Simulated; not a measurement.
A geometry optimisation was started from the structure below. [hydrogen isocyanide]+ (intended: bonds C1–N2, N2–H3), bond C1-N2 stretched by 1.4 A.

```xyz
3

C      2.0087     0.3448     0.0000
N     -0.5126    -0.0879     0.0000
H     -1.4961    -0.2568     0.0000
```
Charge +1, spin multiplicity 2.

Question: Where does a relaxation with PBE/6-31G, unrestricted as run take it?

Answer: After 12 energy evaluations the energy has fallen by 157.6 kcal/mol and the intended bonds are there. Against the start: Newly counted as bonds: C1–N2 (2.56 → 1.16 Å). The end point (C∞v): minimum.

Final geometry:
```xyz
3

C      1.0987     0.1886     0.0000
N     -0.0436    -0.0075     0.0000
H     -1.0551    -0.1811     0.0000
```

At the end point <S²> = 0.78. Bonds are judged by distance (1.2 times the sum of covalent radii, 1.32 for bridging hydrogen, 1.5 where pieces are held stiffly; atoms across a flat four-ring of two O, N, S or halogen bridges, and doubly bridged s-block atoms, are not joined).
